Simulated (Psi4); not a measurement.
**HF/3-21G run of H3O+ (oxonium)**

What is the vertical singlet–triplet gap of H3O+ (oxonium) at HF/3-21G? 

The calculation is run with Psi4 1.11.

## 1. Starting point

The species is H3O+ (4 atoms), meant as a singlet with charge +1. As SMILES, `[OH3+]`. The shape is that of a PBE0-D4/def2-TZVP optimisation.

Bond lengths: O1–H2 0.978 Å, O1–H3 0.978 Å, O1–H4 0.978 Å. Angles: H2–O1–H3 113.0°, H2–O1–H4 113.0°, H3–O1–H4 113.0°.

## 2. The energy at HF/3-21G

Contents of job.dat:

```
memory 2.2 GB

molecule mol {
  1 1
  O      0.181970    -0.056700    -0.052760
  H      0.219060     0.918440     0.015140
  H     -0.408890    -0.368290    -0.767380
  H      0.007860    -0.493450     0.805020
  symmetry c1
  no_reorient
  no_com
}

set {
  basis         3-21G
  puream        true
  e_convergence 1e-09
  d_convergence 1e-08
  scf_type      pk
}

E, wfn = energy('scf', return_wfn=True)
oeprop(wfn, 'LOWDIN_CHARGES', 'MAYER_INDICES', 'WIBERG_LOWDIN_INDICES', title='SCF')
print_variables()
```

Launch:

```
$ psi4 job.dat job.out -n 1
```

job.out:

```text
[...]
  Running in c1 symmetry.
[...]
  Nuclear repulsion =   13.956307360664804
[...]
  Multiplicity = 1
[...]
  Nalpha       = 5
  Nbeta        = 5
[...]
    Number of basis functions: 15
[...]
   @RHF iter   1:   -75.86026879360986    1.07130e-01   1.36491e-02 ADIIS/DIIS
[...]
   @RHF iter   9:   -75.88535742803946   -7.10543e-13   5.45013e-09 DIIS
[...]
    Orbital Energies [Eh]
    ---------------------
    Doubly Occupied:
       1A    -20.912279     2A     -1.798983     3A     -1.130770
       4A     -1.130739     5A     -0.945255
[...]
  @RHF Final Energy:   -75.88535742803946
   => Energetics <=
    Nuclear Repulsion Energy =             13.9563073606648036
    One-Electron Energy =                -127.8472781292969955
    Two-Electron Energy =                  38.0056133405927383
    Total Energy =                        -75.8853574280394412
[...]
 Multipole Moments:
 ------------------------------------------------------------------------------------
     Multipole            Electronic (a.u.)      Nuclear  (a.u.)        Total (a.u.)
 ------------------------------------------------------------------------------------
 L = 1.  Multiply by 2.5417464519 to convert [e a0] to [Debye]
 Dipole X            :         -2.8903835            2.4071142           -0.4832693
 Dipole Y            :          0.9006558           -0.7500323            0.1506235
 Dipole Z            :          0.8379829           -0.6978759            0.1401070
 Magnitude           :                                                    0.5252301
[...]
```

Run time: 1.5 s. Hardware: 1 thread of AMD EPYC 7R43 (Zen 3), shared host; peak memory 0.17 GiB.

## 3. The triplet: energy and gradient at UHF/3-21G

Contents of job.dat:

```
memory 2.2 GB

molecule {
  1 3
  O
  H 1 0.978205
  H 1 0.978205 2 113.02582
  H 1 0.978188 2 113.01489 3 -129.94022
  symmetry c1
  no_reorient
  no_com
}

set {
  basis         3-21G
  reference     uhf
  puream        true
  e_convergence 1e-09
  d_convergence 1e-08
  scf_type      pk
  maxiter       100
}

result, w = gradient('scf', return_wfn=True)
oeprop(w, 'WIBERG_LOWDIN_INDICES', 'QUADRUPOLE', 'MULLIKEN_CHARGES', title='SCF')
```

Launch:

```
$ psi4 job.dat job.out -n 1
```

job.out, shortened:

```text
[...]
  Running in c1 symmetry.
[...]
  Nuclear repulsion =   13.956305618847713
[...]
  Multiplicity = 3
[...]
  Nalpha       = 6
  Nbeta        = 4
[...]
    Number of basis functions: 15
[...]
   @UHF iter   1:   -75.43915550897462    5.28243e-01   2.30297e-02 ADIIS/DIIS
[...]
   @UHF iter  12:   -75.48844762029744   -2.98428e-13   5.57591e-09 DIIS
[...]
   @S^2 Observed:                2.001350479E+00
[...]
  @UHF Final Energy:   -75.48844762029744
   => Energetics <=
    Nuclear Repulsion Energy =             13.9563056188477130
    One-Electron Energy =                -125.9675755246954907
    Two-Electron Energy =                  36.5228222855503475
    Total Energy =                        -75.4884476202974355
  UHF NO Occupations:
  HONO-2 :    4  A 1.9995375
  HONO-1 :    5  A 1.0000000
[...]
  -Total Gradient:
     Atom            X                  Y                   Z
    ------   -----------------  -----------------  -----------------
       1       -0.018701608812     0.008741682842     0.005782437229
       2       -0.029959875525     0.013984511611    -0.144626676640
       3       -0.029960772405    -0.127632771060     0.069436484512
       4        0.078622256742     0.104906576607     0.069407754899
[...]
 Multipole Moments:
 ------------------------------------------------------------------------------------
     Multipole            Electronic (a.u.)      Nuclear  (a.u.)        Total (a.u.)
 ------------------------------------------------------------------------------------
 L = 1.  Multiply by 2.5417464519 to convert [e a0] to [Debye]
 Dipole X            :          0.3859401           -0.5440757           -0.1581356
 Dipole Y            :         -0.1803267            0.2540071            0.0736804
 Dipole Z            :         -0.1192684            0.1679938            0.0487254
 Magnitude           :                                                    0.1811349
 L = 2.  Multiply by 1.3450342976 to convert [e a0^2] to [Debye ang]
 Quadrupole XX       :         -6.1752016            1.5738512           -4.6013505
 Quadrupole XY       :         -1.2693347            1.4844749            0.2151402
[...]
  Mulliken Charges: (a.u.)
   Center  Symbol    Alpha    Beta     Spin     Total
[...]
```

It took 1.6 s on 1 thread of AMD EPYC 7R43 (Zen 3), shared host; peak memory 0.18 GiB.

## 4. Outcome

At HF/3-21G:

| quantity | value |
| --- | --- |
| singlet: total energy | -75.88536 Eh |
| singlet: HOMO energy | -25.72 eV |
| singlet: LUMO energy | -2.36 eV |
| singlet: HOMO–LUMO gap | 23.36 eV |
| triplet: total energy | -75.48845 Eh |
| triplet: HOMO energy (highest over α and β) | -12.57 eV |
| triplet: LUMO energy (lowest over α and β) | -11.14 eV |
| triplet: ⟨S²⟩ | 2.001 |
| triplet: largest force on an atom | 7.629 eV/Å |
| vertical energy of the triplet above the singlet | 10.800 eV |

**Reading.** At this shape the triplet lies 10.80 eV (249 kcal/mol) above the singlet. Mulliken charges (triplet) run from +0.01 on O1 to +0.33 on H4.
